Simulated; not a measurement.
Al₂CdS₄ (I-4, No. 82), treated with PBE-D3(BJ) (plane waves, PAW).

Numerical settings: plane-wave cutoff 520 eV, scalar-relativistic PAW data made under PBE.

Computed at the level's own relaxed cell.

Task: Give the computed volume per atom, lattice constant a and c axis length.

Result: 
- volume per atom = 22.04 Å³/atom
- lattice constant a = 5.524 Å
- c axis length = 10.110 Å

Note: the bulk modulus comes from volumes at which shape and atoms were relaxed.

Computing time: very roughly 50 core-minutes.

The program is a code for electronic structure.
